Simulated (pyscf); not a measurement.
Thermochemistry of product channels of H₂N–GaH₂ (SMILES [NH2][GaH2]) + CH₃• (SMILES [CH3]) on the doublet surface, in kcal/mol, from ωB97M-D3(BJ)/def2-TZVP energies (ideal gas, 1 atm, RRHO with modes under 100 cm⁻¹ raised to 100, one conformer, R ln 2 for chiral ones without a mode under 150 cm⁻¹). Single points on ωB97X-D3(BJ)/def2-SVP structures (PySCF, gas phase).

```tsv
products	ΔE	ΔH(298 K)	ΔG(298 K)	ΔG(900 K)
[H₂N–GaH]• (SMILES [NH2][GaH]) + CH₄ (SMILES C)	…	-22.7	-22.6	-21.4
•H₂C–NH–GaH₂ (SMILES [CH2][NH][GaH2]) + H₂ (SMILES [H][H])	…	+7.5	+8.6	+10.0
[H₃C–Ga–NH₂]• (SMILES [CH3][Ga][NH2]) + H₂ (SMILES [H][H])	-17.3	-15.6	-14.9	-14.2
•HN–GaH₂ (SMILES [NH][GaH2]) + CH₄ (SMILES C)	+7.6	+8.0	+7.8	+8.0
H₃C–GaH–NH• (SMILES [CH3][GaH][NH]) + H₂ (SMILES [H][H])	…	+14.4	+14.9	+14.8
```

### Question
Fill in the missing entries.

### Answer

- [H₂N–GaH]• (SMILES [NH2][GaH]) + CH₄ (SMILES C), ΔE: -26.7
- •H₂C–NH–GaH₂ (SMILES [CH2][NH][GaH2]) + H₂ (SMILES [H][H]), ΔE: +10.1
- H₃C–GaH–NH• (SMILES [CH3][GaH][NH]) + H₂ (SMILES [H][H]), ΔE: +16.5

These are energies of the channels, which say nothing of barriers. Elements up to Kr have no core potential and no relativistic terms here.
